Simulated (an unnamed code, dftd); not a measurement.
Species: C$_{4}$H$_{5}$, charge 0, doublet. C4H5 (SMILES [CH]1C=CC1, doublet).
B3LYP-D3(BJ)/def2-TZVP minimum from the unnamed code:
```xyz
9

C      0.0104    -0.7333     0.7405
C     -0.1536     0.6505     0.7726
C      0.1554    -0.7767    -0.6451
C     -0.0106     0.7416    -0.7489
H      0.0213    -1.4944     1.5091
H     -0.3171     1.3823     1.5486
H      0.3196    -1.5575    -1.3716
H      0.8622     1.2907    -1.1113
H     -0.8961     1.0863    -1.2889
```
Charge 0, spin multiplicity 2.

Quantity: enthalpy of formation at 298 K (by atomisation, with harmonic B3LYP-D3(BJ) thermal terms and the atoms' measured values of the G2/97 table; no spin-orbit terms), in kJ/mol. Open shells are spin-unrestricted; no spin-orbit coupling. Cores are frozen in correlated methods. No relativity. Double hybrids freeze cores in their MP2 part. Where a partner has so few electrons that a lower coupled-cluster level is exact, that level stands in. The UHF reference of C4H5 ([CH]1C=CC1, doublet) is spin-contaminated (<S^2> up to 0.21 over the pure value in the sets run).

```csv
level,program,enthalpy of formation at 298 K (kJ/mol)
PBE-D4/def2-TZVPD,unnamed code + dftd4,194.3
B3LYP-D3(BJ)/def2-TZVPD,unnamed code + dftd3,316.9
B3LYP-D4/def2-TZVPD,unnamed code + dftd4,319.5
CAM-B3LYP-D3(BJ)/def2-TZVPD,unnamed code + dftd3,309.5
CAM-B3LYP-D4/def2-TZVPD,unnamed code + dftd4,308.6
CAM-B3LYP/def2-TZVPD,unnamed code,320.1
wB97X-V/def2-TZVPD,unnamed code,322.6
wB97M-V/def2-TZVPD,unnamed code,318.0
B2PLYP-D3(BJ)/def2-TZVPD,unnamed code + dftd3,356.7
MP2/cc-pVDZ,unnamed code,567.2
MP2/cc-pVTZ,unnamed code,387.6
CCSDT(Q)/cc-pVDZ,unnamed code,604.9
```
